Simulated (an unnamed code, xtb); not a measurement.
**Two structures of BH3PSi**

Structure I: `B1[SiH2][P]1`, a doublet. Structure II: a doublet given by its coordinates. Both are isolated molecules in the gas phase, relaxed with PBE0-D3(BJ)/def2-SVP.

I (Å):

```xyz
6

B    -1.3232    0.5198    1.6838
P    -1.5570    0.6752   -0.0459
Si   -1.0018   -1.3114    0.6904
H    -1.2585    0.8043    2.8449
H     0.3771   -1.8583    0.5348
H    -1.9925   -2.4206    0.8040
```

II (Å):

```yaml
atoms:
  - { symbol: B, position_ang: [-0.2132, -0.3284, -0.1369] }
  - { symbol: P, position_ang: [0.9113, 0.7005, -1.2356] }
  - { symbol: Si, position_ang: [1.7099, -0.4169, 0.5986] }
  - { symbol: H, position_ang: [1.1730, -0.2032, -2.3123] }
  - { symbol: H, position_ang: [-1.2559, -0.9208, -0.1964] }
  - { symbol: H, position_ang: [0.0655, -0.0106, 1.0990] }
```

Close contacts (Å): B1–P2 1.88, B1–Si3 2.06, P2–Si3 2.29, B1–H5 1.20, B1–H6 1.31, P2–H4 1.43, Si3–H6 1.77.

Question: Estimate E(II) − E(I) at the level CCSD(T)/def2-SVP + ΔMP2/def2-TZVPP.

Answer: Calculated at CCSD(T)/def2-SVP + ΔMP2/def2-TZVPP: E(II) − E(I) = +38.7 kJ/mol, so structure I lies lower.

How the difference moves with the method:

| level | geometry | E(II) − E(I) (kJ/mol) | departure from the last row (kJ/mol) | job, with rough time for the two |
| --- | --- | --- | --- | --- |
| PBE0-D3(BJ)/def2-SVP | PBE0-D3(BJ)/def2-SVP | +28.6 | −10.1 | optimisation, 3.6 min |
| HF/def2-SVP | PBE0-D3(BJ)/def2-SVP | +53.1 | +14.4 | part of the CCSD(T) run |
| MP2/def2-SVP | PBE0-D3(BJ)/def2-SVP | +54.7 | +16.0 | part of the CCSD(T) run |
| CCSD(T)/def2-SVP | PBE0-D3(BJ)/def2-SVP | +40.0 | +1.2 | single point |
| CCSD(T)/def2-SVP + ΔMP2/def2-TZVPP | PBE0-D3(BJ)/def2-SVP | +38.7 |  | single point, 50 s |

The levels shown agree on the order. The largest departure from CCSD(T)/def2-SVP + ΔMP2/def2-TZVPP is that of MP2/def2-SVP, 16.0 kJ/mol. Levels run at GFN2-xTB geometries aren't shown. The last row adds to CCSD(T) the change of the MP2 difference between the two basis sets, here −1.2 kJ/mol.

With harmonic frequencies from PBE0-D3(BJ)/def2-SVP (ideal gas, rigid rotor, one conformer each, 298.15 K, 1 atm): the zero-point term adds +2.2 kJ/mol; ΔH is +40.4 and ΔG +41.4 kJ/mol.

Open shells are spin-unrestricted. The correlated steps freeze 11 core orbitals. Mirror images aren't counted in ΔG. Run with the unnamed code; the last row on 1 thread of Intel(R) Xeon(R) Processor @ 2.50GHz (Skylake/Cascade Lake) on a shared host.
